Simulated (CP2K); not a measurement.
# MNDOD run of AlNH2Cl (SMILES [NH2][Al][Cl]), part 2 of 2

CP2K 2026.2.

**3. The quartet at the same level**

Contents of mol.inp:

```
&FORCE_EVAL
  METHOD Quickstep
  &DFT
    MULTIPLICITY 4
    LSD T
    # Quickstep
    &QS
      METHOD MNDOD
      EPS_DEFAULT 1.0E-10
      &SE
        &COULOMB
          CUTOFF [angstrom] 50
          RC_RANGE [angstrom] 0
        &END COULOMB
        &EXCHANGE
          CUTOFF [angstrom] 50
          RC_RANGE [angstrom] 0
        &END EXCHANGE
      &END SE
    &END QS
    &POISSON
      PERIODIC NONE
      POISSON_SOLVER ANALYTIC
    &END POISSON
    &SCF
      SCF_GUESS ATOMIC
      EPS_SCF 1.0E-06
      MAX_SCF 40
      &OT
        MINIMIZER DIIS
        PRECONDITIONER FULL_ALL
      &END OT
      &OUTER_SCF
        EPS_SCF 1.0E-06
        MAX_SCF 10
      &END OUTER_SCF
    &END SCF
    # extra output
    &PRINT
      &MOMENTS
        PERIODIC F
        REFERENCE COM
        MAX_MOMENT 1
      &END MOMENTS
      &MO_CUBES
        NLUMO 5
        NHOMO -1
        WRITE_CUBE F
      &END MO_CUBES
      &HIRSHFELD OFF
      &END HIRSHFELD
    &END PRINT
  &END DFT
  &SUBSYS
    &CELL
      ABC 13.2 12.8 12.3
      PERIODIC NONE
    &END CELL
    &COORD
      N     -0.549400     0.461700    -0.232000
      Al     0.402600    -0.291600     1.049100
      Cl     1.907000    -1.649700     0.440800
      H     -1.293600     1.123300    -0.083500
      H     -0.416600     0.282700    -1.215900
    &END COORD
    &TOPOLOGY
      &CENTER_COORDINATES
      &END CENTER_COORDINATES
    &END TOPOLOGY
  &END SUBSYS
&END FORCE_EVAL
&GLOBAL
  PROJECT_NAME mol
  RUN_TYPE ENERGY
  PRINT_LEVEL MEDIUM
&END GLOBAL
```

On the command line:

```bash
$ OMP_NUM_THREADS=1 cp2k.psmp mol.inp > mol.out
```

Output:

```text
CP2K| version string:                                       CP2K version 2026.2
 CP2K| Input file name                                                   mol.inp

 GLOBAL| Basis set file name                                           BASIS_SET
 GLOBAL| Potential file name                                           POTENTIAL
 GLOBAL| Coordinate file name                                      __STD_INPUT__
 GLOBAL| Method name                                                        CP2K
 GLOBAL| Project name                                                        mol
 GLOBAL| Run type                                                         ENERGY
 GLOBAL| FFT library                                                       FFTW3
 GLOBAL| Diagonalization library                                       ScaLAPACK
 GLOBAL| Global print level                                               MEDIUM
 GLOBAL| Total number of message passing processes                             1
 GLOBAL| Number of threads for this process                                    1
 GLOBAL| CPU model name                                 Intel(R) Xeon(R) 6975P-C

 CELL| Volume [angstrom^3]:                                          2078.208000
 CELL| Vector a [angstrom]:      13.200     0.000     0.000   |a| =    13.200000
 CELL| Vector b [angstrom]:       0.000    12.800     0.000   |b| =    12.800000
 CELL| Vector c [angstrom]:       0.000     0.000    12.300   |c| =    12.300000
 CELL| Angle (b,c), alpha [degree]:                                    90.000000
 CELL| Angle (a,c), beta  [degree]:                                    90.000000
 CELL| Angle (a,b), gamma [degree]:                                    90.000000
 CELL| Numerically orthorhombic:                                             YES
 CELL| Periodicity                                                          NONE

 GENERATE|  Preliminary Number of Bonds generated:                             0
 GENERATE|  Achieved consistency in connectivity generation.

                                   2008 - 2015

 SEMIEMPIRICAL|                             Coulomb Integral cutoff/taper values
 SEMIEMPIRICAL| Cutoff [a.u.]                                             94.486
 SEMIEMPIRICAL| Taper  [a.u.]                                             94.486
 SEMIEMPIRICAL| Range  [a.u.]                                              0.000

 SEMIEMPIRICAL|                            Exchange Integral cutoff/taper values
 SEMIEMPIRICAL| Cutoff [a.u.]                                             94.486
 SEMIEMPIRICAL| Taper  [a.u.]                                             94.486
 SEMIEMPIRICAL| Range  [a.u.]                                              0.000

 ATOMIC KIND INFORMATION

  1. Atomic kind: N                                     Number of atoms:       1

     Orbital Basis Set                                           Nitrogen_STO-6G

       Number of orbital shell sets:                                           2
       Number of orbital shells:                                               2
       Number of primitive Cartesian functions:                               12
       Number of Cartesian basis functions:                                    4
       Number of spherical basis functions:                                    4
       Norm type:                                                              2

     AE Potential information for                                       Nitrogen
       Gaussian exponent of the core charge distribution:               3.555556
       Electronic configuration (s p d ...):                       2   3   0   0

  2. Atomic kind: Al                                    Number of atoms:       1

     Orbital Basis Set                                          Aluminium_STO-6G

       Number of orbital shell sets:                                           3
       Number of orbital shells:                                               3
       Number of primitive Cartesian functions:                               18
       Number of Cartesian basis functions:                                   10
       Number of spherical basis functions:                                    9
       Norm type:                                                              2

     AE Potential information for                                      Aluminium
       Gaussian exponent of the core charge distribution:               1.436369
       Electronic configuration (s p d ...):                       2   1   0   0

  3. Atomic kind: Cl                                    Number of atoms:       1

     Orbital Basis Set                                           Chlorine_STO-6G

       Number of orbital shell sets:                                           3
       Number of orbital shells:                                               3
       Number of primitive Cartesian functions:                               18
       Number of Cartesian basis functions:                                   10
       Number of spherical basis functions:                                    9
       Norm type:                                                              2

     AE Potential information for                                       Chlorine
       Gaussian exponent of the core charge distribution:               2.040608
       Electronic configuration (s p d ...):                       2   5   0   0

  4. Atomic kind: H                                     Number of atoms:       2

     Orbital Basis Set                                           Hydrogen_STO-6G

       Number of orbital shell sets:                                           1
       Number of orbital shells:                                               1
       Number of primitive Cartesian functions:                                6
       Number of Cartesian basis functions:                                    1
       Number of spherical basis functions:                                    1
       Norm type:                                                              2

     AE Potential information for                                       Hydrogen
       Gaussian exponent of the core charge distribution:              12.500000
       Electronic configuration (s p d ...):                       1   0   0   0

 MOLECULE KIND INFORMATION

 All atoms are their own molecule, skipping detailed information

 TOTAL NUMBERS AND MAXIMUM NUMBERS

  Total number of            - Atomic kinds:                                   4
                             - Atoms:                                          5
                             - Shell sets:                                    10
                             - Shells:                                        10
                             - Primitive Cartesian functions:                 60
                             - Cartesian basis functions:                     26
                             - Spherical basis functions:                     24

  Maximum angular momentum of the orbital basis functions:                     2

 MODULE QUICKSTEP: ATOMIC COORDINATES IN ANGSTROM

   Atom Kind Element         X             Y             Z       Z(eff)     Mass
      1    1 N     7      5.743900      7.124900      6.001400   5.0000  14.0067
      2    2 Al   13      6.695900      6.371600      7.282500   3.0000  26.9815
      3    3 Cl   17      8.200300      5.013500      6.674200   7.0000  35.4530
      4    4 H     1      4.999700      7.786500      6.149900   1.0000   1.0079
      5    4 H     1      5.876700      6.945900      5.017500   1.0000   1.0079

 SCF PARAMETERS         Density guess:                                    ATOMIC
                        --------------------------------------------------------
                        max_scf:                                              40
                        max_scf_history:                                       0
                        max_diis:                                              4
                        --------------------------------------------------------
                        eps_scf:                                        1.00E-06
                        eps_scf_history:                                0.00E+00
                        eps_diis:                                       0.00E+00
                        eps_eigval:                                     1.00E-05
                        --------------------------------------------------------
                        level_shift [a.u.]:                             0.000000
                        --------------------------------------------------------
                        Outer loop SCF in use
                        No variables optimised in outer loop
                        eps_scf                                         1.00E-06
                        max_scf                                               10
                        No outer loop optimization
                        step_size                                       5.00E-01

 PW_GRID| Information for grid number                                          1
 PW_GRID| Cutoff [a.u.]                                                      1.0
 PW_GRID| spherical cutoff:                                                   NO
 PW_GRID|   Bounds   1             -6       5                Points:          12
 PW_GRID|   Bounds   2             -6       5                Points:          12
 PW_GRID|   Bounds   3             -6       5                Points:          12
 PW_GRID| Volume element (a.u.^3)   8.116         Volume (a.u.^3)     14024.4429
 PW_GRID| Grid span                                                    FULLSPACE

 POISSON| Solver                                                        ANALYTIC
 POISSON| Periodicity                                                       NONE

 Extrapolation method: initial_guess

 Spin 1

 Number of electrons:                                                         10
 Number of occupied orbitals:                                                 10
 Number of molecular orbitals:                                                10

 Spin 2

 Number of electrons:                                                          7
 Number of occupied orbitals:                                                  7
 Number of molecular orbitals:                                                 7

 Number of orbital functions:                                                 24
 Number of independent orbital functions:                                     24

 SCF WAVEFUNCTION OPTIMIZATION

  ----------------------------------- OT ---------------------------------------
  Minimizer      : DIIS                : direct inversion
                                         in the iterative subspace
                                         using   7 DIIS vectors
                                         safer DIIS on
  Preconditioner : FULL_ALL            : diagonalization, state selective
  Precond_solver : DEFAULT
  stepsize       :    0.15000000                  energy_gap     :    0.08000000
  eps_taylor     :   0.10000E-15                  max_taylor     :             4
  ----------------------------------- OT ---------------------------------------

  Step     Update method      Time    Convergence         Total energy    Change
  ------------------------------------------------------------------------------
     1 OT DIIS     0.15E+00    0.0     0.16638685       -17.7646834874 -1.78E+01
     2 OT DIIS     0.15E+00    0.0     0.12092163       -19.3157021309 -1.55E+00
     3 OT DIIS     0.15E+00    0.0     0.09529408       -19.7448948467 -4.29E-01
     4 OT DIIS     0.15E+00    0.0     0.04164110       -19.9278891333 -1.83E-01
     5 OT DIIS     0.15E+00    0.0     0.02144643       -20.0118438808 -8.40E-02
     6 OT DIIS     0.15E+00    0.0     0.01396785       -20.0505679703 -3.87E-02
     7 OT DIIS     0.15E+00    0.0     0.00733193       -20.0690669835 -1.85E-02
     8 OT DIIS     0.15E+00    0.0     0.00488479       -20.0747717909 -5.70E-03
     9 OT DIIS     0.15E+00    0.0     0.00360428       -20.0771999986 -2.43E-03
    10 OT DIIS     0.15E+00    0.0     0.00277421       -20.0787914338 -1.59E-03
    11 OT DIIS     0.15E+00    0.0     0.00235590       -20.0799629317 -1.17E-03
    12 OT DIIS     0.15E+00    0.0     0.00215695       -20.0807238135 -7.61E-04
    13 OT DIIS     0.15E+00    0.0     0.00199295       -20.0815879323 -8.64E-04
    14 OT DIIS     0.15E+00    0.0     0.00187036       -20.0823682581 -7.80E-04
    15 OT DIIS     0.15E+00    0.0     0.00174952       -20.0831916931 -8.23E-04
    16 OT DIIS     0.15E+00    0.0     0.00152169       -20.0845180633 -1.33E-03
    17 OT DIIS     0.15E+00    0.0     0.00126467       -20.0856251593 -1.11E-03
    18 OT DIIS     0.15E+00    0.0     0.00104513       -20.0864785152 -8.53E-04
    19 OT DIIS     0.15E+00    0.0     0.00088691       -20.0867181307 -2.40E-04
    20 OT DIIS     0.15E+00    0.0     0.00079002       -20.0872095745 -4.91E-04
    21 OT DIIS     0.15E+00    0.0     0.00054549       -20.0872725946 -6.30E-05
    22 OT DIIS     0.15E+00    0.0     0.00050380       -20.0873976511 -1.25E-04
    23 OT DIIS     0.15E+00    0.0     0.00032372       -20.0874461908 -4.85E-05
    24 OT DIIS     0.15E+00    0.0     0.00023292       -20.0874706785 -2.45E-05
    25 OT DIIS     0.15E+00    0.0     0.00018483       -20.0874819885 -1.13E-05
    26 OT DIIS     0.15E+00    0.0     0.00015102       -20.0874878550 -5.87E-06
    27 OT DIIS     0.15E+00    0.0     0.00011548       -20.0874916271 -3.77E-06
    28 OT DIIS     0.15E+00    0.0     0.00008400       -20.0874944864 -2.86E-06
    29 OT DIIS     0.15E+00    0.0     0.00005547       -20.0874964486 -1.96E-06
    30 OT DIIS     0.15E+00    0.0     0.00004136       -20.0874971010 -6.52E-07
    31 OT DIIS     0.15E+00    0.0     0.00003273       -20.0874974331 -3.32E-07
    32 OT DIIS     0.15E+00    0.0     0.00001982       -20.0874977272 -2.94E-07
    33 OT DIIS     0.15E+00    0.0     0.00001320       -20.0874978157 -8.84E-08
    34 OT DIIS     0.15E+00    0.0     0.00000899       -20.0874978498 -3.42E-08
    35 OT DIIS     0.15E+00    0.0     0.00000743       -20.0874978569 -7.04E-09
    36 OT DIIS     0.15E+00    0.0     0.00000556       -20.0874978626 -5.76E-09
    37 OT DIIS     0.15E+00    0.0     0.00000369       -20.0874978677 -5.08E-09
    38 OT DIIS     0.15E+00    0.0     0.00000289       -20.0874978696 -1.87E-09
    39 OT DIIS     0.15E+00    0.0     0.00000229       -20.0874978708 -1.19E-09
    40 OT DIIS     0.15E+00    0.0     0.00000178       -20.0874978717 -9.36E-10

  Leaving inner SCF loop after reaching    40 steps.

  Core-core repulsion energy [eV]:                            575.67852280153249
  Core Hamiltonian energy [eV]:                              -892.40775464533033
  Two-electron integral energy [eV]:                         -459.75876692216826
  Electronic energy [eV]:                                   -1122.28713810641443

  Total energy [eV]:                                         -546.60861530488205

  Atomic reference energy [eV]:                               549.26001053614050
  Heat of formation [kcal/mol]:                                61.14263139602587

  outer SCF iter =    1 RMS gradient =   0.18E-05 energy =        -20.0874978717

  ----------------------------------- OT ---------------------------------------
  Minimizer      : DIIS                : direct inversion
                                         in the iterative subspace
                                         using   7 DIIS vectors
                                         safer DIIS on
  Preconditioner : FULL_ALL            : diagonalization, state selective
  Precond_solver : DEFAULT
  stepsize       :    0.15000000                  energy_gap     :    0.08000000
  eps_taylor     :   0.10000E-15                  max_taylor     :             4
  ----------------------------------- OT ---------------------------------------

  Step     Update method      Time    Convergence         Total energy    Change
  ------------------------------------------------------------------------------
     1 OT DIIS     0.15E+00    0.0     0.00000155       -20.0874978722 -5.20E-10
     2 OT DIIS     0.15E+00    0.0     0.00000145       -20.0874978724 -1.42E-10
     3 OT DIIS     0.15E+00    0.0     0.00000112       -20.0874978731 -7.37E-10
     4 OT DIIS     0.15E+00    0.0     0.00000069       -20.0874978742 -1.11E-09

  *** SCF run converged in     4 steps ***

  Core-core repulsion energy [eV]:                            575.67852280153249
  Core Hamiltonian energy [eV]:                              -892.40798882756383
  Two-electron integral energy [eV]:                         -459.75829869427810
  Electronic energy [eV]:                                   -1122.28713817470293

  Total energy [eV]:                                         -546.60861537317044

  Atomic reference energy [eV]:                               549.26001053614050
  Heat of formation [kcal/mol]:                                61.14262982125843

  outer SCF iter =    2 RMS gradient =   0.69E-06 energy =        -20.0874978742
  outer SCF loop converged in   2 iterations or   44 steps

 POPULATION ANALYSIS

 # Atom  Element  Kind  Atomic population (alpha,beta)   Net charge  Spin moment
      1     N        1           3.007746     1.902863     0.089391     1.104884
      2     Al       2           2.534619     0.648940    -0.183559     1.885680
      3     Cl       3           3.637992     3.601906    -0.239897     0.036086
      4     H        4           0.394082     0.428111     0.177808    -0.034029
      5     H        4           0.425561     0.418181     0.156258     0.007380
 # Total charge and spin        10.000000     7.000000     0.000000

 SE_DIPOLE| Dipole type                                             non-periodic
 SE_DIPOLE| Moment [a.u.]           1.74941137      -1.44762260       1.35525814
 SE_DIPOLE| Moment [Debye]          4.44655975      -3.67948928       3.44472227
 SE_DIPOLE| Derivative [a.u.]       0.00000000       0.00000000       0.00000000

 *** WARNING in qs_scf_post_se.F:140 :: Printing of MO cube files not ***
 *** implemented for Semi-Empirical method.                           ***

 ENERGY| Total FORCE_EVAL ( QS ) energy [hartree]            -20.087497874220418

 MEMORY| Estimated peak process memory [MiB]                                 188

 -------------------------------------------------------------------------------
 ----                             MULTIGRID INFO                            ----
 -------------------------------------------------------------------------------
 total grid count     :          2970              cutoff [a.u.]            1.00

 -------------------------------------------------------------------------------
 -                                                                             -
 -                                T I M I N G                                  -
 -                                                                             -
 -------------------------------------------------------------------------------
 SUBROUTINE                       CALLS  ASD         SELF TIME        TOTAL TIME
                                MAXIMUM       AVERAGE  MAXIMUM  AVERAGE  MAXIMUM
 CP2K                                 1  1.0    0.003    0.003    0.452    0.452
 qs_energies                          1  2.0    0.000    0.000    0.445    0.445
 scf_env_do_scf                       1  3.0    0.000    0.000    0.441    0.441
 scf_env_do_scf_inner_loop           44  4.0    0.003    0.003    0.428    0.428
 qs_scf_new_mos                      44  5.0    0.000    0.000    0.389    0.389
 qs_scf_loop_do_ot                   44  6.0    0.000    0.000    0.389    0.389
 ot_scf_mini                         44  7.0    0.000    0.000    0.372    0.372
 dbcsr_multiply_generic            1902 10.3    0.020    0.020    0.332    0.332
 ot_mini                             44  8.0    0.000    0.000    0.246    0.246
 qs_ot_get_derivative                88  9.0    0.000    0.000    0.195    0.195
 make_m2s                          3804 11.3    0.011    0.011    0.169    0.169
 qs_ot_get_derivative_diag           78 10.0    0.001    0.001    0.141    0.141
 make_images                       3804 12.3    0.024    0.024    0.104    0.104
 qs_ot_get_p                         92  7.9    0.000    0.000    0.095    0.095
 multiply_cannon                   1902 11.3    0.038    0.038    0.071    0.071
 -------------------------------------------------------------------------------

 -------------------------------------------------------------------------------
```

Run time: 1.4 s. Hardware: 1 thread of Intel Xeon 6975P-C (Granite Rapids), shared host; peak memory 0.19 GiB.

**4. Results**

This closing draws on all 2 parts.

Level: MNDOD.

```
                                        quantity           value
                           doublet: total energy    -20.24866 Eh
                          doublet: dipole moment          2.12 D
     doublet: HOMO energy (highest over α and β)        -8.39 eV
                      doublet: heat of formation  -40.0 kcal/mol
                           quartet: total energy    -20.08750 Eh
                          quartet: dipole moment          6.72 D
                      quartet: heat of formation   61.1 kcal/mol
vertical energy of the quartet above the doublet        4.385 eV
```

**Reading.** At this shape the quartet lies 4.39 eV (423 kJ/mol) above the doublet.
